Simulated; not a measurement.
A nudged elastic band was laid between two geometries of BFH$_{2}$ (4 atoms, charge 0, multiplicity 1).

All numbers below come from RKS B3LYP-D4/def2-mTZVP.

```
movable images  : 7
climbing image  : yes
spring          : 5.0 eV/Å²
optimiser       : quadratic models (default)
start path      : through a guess of the saddle point
force threshold : 0.05 eV/Å
iteration limit : 60
end points      : relaxed
```

First end point:

```xyz
4
Properties=species:S:1:pos:R:3
B 0.307 0.000 0.125
F 0.365 0.000 1.448
H 1.334 0.000 -0.476
H -0.770 0.000 -0.383
```

Last end point:

```xyz
4
Properties=species:S:1:pos:R:3
B -0.375 0.000 -0.441
F 1.804 0.000 1.520
H 1.096 0.000 0.873
H -1.288 0.000 -1.238
```

Problem. Which bonds break or form, and what moves?

Solution. Bonds broken: B1–F2, B1–H3. Bonds formed: F2–H3. BFH2 becomes BH + FH.

Problem. What energy profile does the band end with?

Solution. The run converged. The highest image is number 4 of 0 to 8, 5.26 eV above the first end and 0.22 eV above the last; the last end lies 5.05 eV above the first. Neighbouring images differ by up to 2.1 eV, so the band resolves the path poorly. A vibrational analysis at the climbing image gives one clearly imaginary mode, 514i cm⁻¹: a first-order saddle point. The orbitals stay closed-shell, which can raise the energy where a bond breaks towards radicals; this wasn't checked here.

```tsv
image	path coordinate (Å)	energy (eV)	B1–F2 (Å)	B1–H3 (Å)	F2–H3 (Å)
0	0.00	0.00	1.32	1.19	2.15
1	0.33	0.58	1.36	1.17	1.84
2	0.66	2.56	1.54	1.17	1.55
3	0.98	4.63	1.82	1.27	1.32
4	1.31	5.26	2.06	1.51	1.05
5	1.71	5.20	2.43	1.77	0.98
6	2.10	5.14	2.66	1.85	0.97
7	2.49	5.08	2.83	1.91	0.96
8	2.89	5.05	2.93	1.97	0.96
```

Problem. What is the geometry of the highest image?

Solution. 
```xyz
4
Properties=species:S:1:pos:R:3
B 0.090 0.000 -0.565
F 0.931 0.000 1.318
H 1.307 0.000 0.337
H -1.093 0.000 -0.376
```

Time of the run: 50 s on 1 thread of Arm Neoverse V2 (shared host), peak memory 0.086 GiB.
